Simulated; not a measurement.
Input for the program: U-CCSD(T)/cc-pV(T+d)Z on SiO, a point of a bond scan (R = 4.842 Å). Files ending in .json are basis or fitting sets from the Basis Set Exchange.

Input:
```yaml
crystal:
  periodic: [false, false, false]
  atoms:
    - {symbol: Si, position_ang: [-0.00000000, -0.00000000, -0.55023826]}
    - {symbol: O, position_ang: [0.00000000, 0.00000000, 4.29185844]}
basis:
  gaussian:
    orbitals: cc-pV_T+d_Z.json
correlation: {method: ccsd_t, electrons: outside_noble_gas}
scf: {omitted_lower_state_checks: [cluster_reference]}
magnetization: {spin_polarized: true, initial_magnetization: 0}
```

It printed:

```
WARN dft: RAYON_NUM_THREADS=1 ignored (pool sized by the plan → 1); use --threads N
Functional definition: HF
these checks for a lower state are left out or cut short: cluster_reference
integrals: 0.06 GiB planned
420 factors; integrals over basis functions are off by at most 2.0e-4 eV
mean field: 0.10 GiB planned
mean field evaluation 1: about -9860.6228 eV, gradient 5.0e1 eV
mean field evaluation 2: about -9860.6228 eV, gradient 5.0e1 eV
mean field evaluation 4: about -9862.8276 eV, gradient 4.4e1 eV
mean field evaluation 8: about -9862.8277 eV, gradient 4.4e1 eV
mean field evaluation 16: about -9890.8032 eV, gradient 5.5e-5 eV
mean field evaluation 32: about -9894.5724 eV, gradient 2.9e0 eV
mean field evaluation 64: about -9894.6659 eV, gradient 2.7e-1 eV
mean field evaluation 96: about -9894.6638 eV, gradient 6.4e-2 eV
mean field evaluation 128: about -9894.6660 eV, gradient 2.4e-2 eV
mean field evaluation 160: about -9895.9212 eV, gradient 1.4e-2 eV
mean field evaluation 192: about -9895.9136 eV, gradient 2.8e-5 eV
mean field evaluation 224: about -9895.9180 eV, gradient 5.9e-1 eV
mean field evaluation 256: about -9895.9136 eV, gradient 4.0e-2 eV
mean field evaluation 288: about -9895.9190 eV, gradient 1.9e-2 eV
mean field evaluation 320: about -9895.9256 eV, gradient 7.2e-2 eV
mean field evaluation 352: about -9895.8674 eV, gradient 9.0e-1 eV
mean field evaluation 384: about -9895.9212 eV, gradient 4.4e-4 eV
mean field evaluation 416: about -9895.9259 eV, gradient 9.6e-2 eV
mean field evaluation 448: about -9895.9052 eV, gradient 7.5e-1 eV
mean field evaluation 480: about -9895.9127 eV, gradient 6.9e-3 eV
mean field evaluation 512: about -9862.8242 eV, gradient 4.4e1 eV
mean field -9895.92868005 eV, -363.6686712904 hartree, gradient 7.3e-10 eV, S^2 2.022423; 28 other end points of the search recorded, 0 dependent functions left out
6 core orbitals not correlated
reference -9895.92868005 eV, -363.6686712904 hartree; 5, 5 occupied and 58, 58 virtual orbitals, 420 factors
second order -5.42470554 eV of doubles, -0.00000000 eV of singles
coupled cluster: 0.17 GiB planned
cycle   1  -6.10752626 eV  change   -6.8e-1 eV  update   6.1e-2
cycle   2  -6.34987881 eV  change   -2.4e-1 eV  update   2.4e-2
cycle   3  -6.35997881 eV  change   -1.0e-2 eV  update   6.4e-3
cycle   4  -6.36251557 eV  change   -2.5e-3 eV  update   1.7e-3
cycle   5  -6.36277263 eV  change   -2.6e-4 eV  update   5.9e-4
cycle   6  -6.36261368 eV  change    1.6e-4 eV  update   2.1e-4
cycle   7  -6.36265979 eV  change   -4.6e-5 eV  update   1.1e-4
cycle   8  -6.36273511 eV  change   -7.5e-5 eV  update   6.3e-5
cycle   9  -6.36274111 eV  change   -6.0e-6 eV  update   4.4e-5
cycle  10  -6.36273068 eV  change    1.0e-5 eV  update   2.9e-5
cycle  11  -6.36272388 eV  change    6.8e-6 eV  update   1.5e-5
cycle  12  -6.36272371 eV  change    1.6e-7 eV  update   7.7e-6
coupled cluster: 0.17 GiB planned
perturbative correction -0.14702939 eV, -0.0054032303 hartree
Total energy: -9902.43843315 eV, -363.9079003043 hartree
Checks for a lower state left out: cluster_reference
```

The calculation finished and met its thresholds. Its determinant has ⟨S²⟩ = 2.02, a mixture of spin states.

Cost: around 5 core-seconds (rough).
